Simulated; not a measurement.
in.yaml

```yaml
crystal:
  periodic: [false, false, false]
  atoms:
    - {symbol: B, position_ang: [0.000000, 0.000000, 0.148703]}
    - {symbol: N, position_ang: [0.000000, 0.000000, -1.471297]}
    - {symbol: H, position_ang: [0.000000, 0.000000, 1.322595]}
basis:
  gaussian: {orbitals: "6-31++G**"}
magnetization: {spin_polarized: true, initial_magnetization: 1}
correlation: {method: bccd, electrons: outside_noble_gas}
```

```sh
$ dft run in.yaml --threads 1 --pin off --events-out ev --progress --plain --max-ram 2393MiB
```

Output:

```
397 factors; integrals over basis functions are off by at most 1.3e-3 eV
mean field evaluation 1: about -2162.4433 eV, gradient 2.0e1 eV
mean field evaluation 2: about -2162.4438 eV, gradient 2.0e1 eV
mean field evaluation 4: about -2164.8274 eV, gradient 2.3e0 eV
mean field evaluation 8: about -2164.8542 eV, gradient 8.9e-1 eV
mean field evaluation 16: about -2165.5212 eV, gradient 1.5e-6 eV
mean field evaluation 32: about -2164.9012 eV, gradient 9.8e-1 eV
mean field evaluation 64: about -2164.8026 eV, gradient 3.7e0 eV
mean field evaluation 96: about -2164.9489 eV, gradient 1.1e0 eV
mean field evaluation 128: about -2164.7377 eV, gradient 2.0e0 eV
mean field evaluation 160: about -2163.1707 eV, gradient 5.7e-4 eV
...
cycle   9  -6.08208141 eV  change    1.0e-4 eV  update   8.7e-4
cycle  10  -6.08260882 eV  change   -5.3e-4 eV  update   5.5e-4
cycle  11  -6.08285966 eV  change   -2.5e-4 eV  update   3.2e-4
cycle  12  -6.08255723 eV  change    3.0e-4 eV  update   1.7e-4
cycle  13  -6.08267815 eV  change   -1.2e-4 eV  update   9.4e-5
cycle  14  -6.08276976 eV  change   -9.2e-5 eV  update   4.8e-5
cycle  15  -6.08278466 eV  change   -1.5e-5 eV  update   1.8e-5
cycle  16  -6.08279422 eV  change   -9.6e-6 eV  update   8.2e-6
cycle  17  -6.08279714 eV  change   -2.9e-6 eV  update   4.5e-6
cycle  18  -6.08280149 eV  change   -4.4e-6 eV  update   2.4e-6
WARN: the results are in doubt because among natural orbitals full CI differs from the method by -0.197 eV
Total energy: -2171.60398337 eV, -79.8049744230 hartree
In doubt: among natural orbitals full CI differs from the method by -0.197 eV
```

Ran on 1 thread of Arm Neoverse V1, shared host: 4.1 s wall, 0.17 GiB peak host memory.
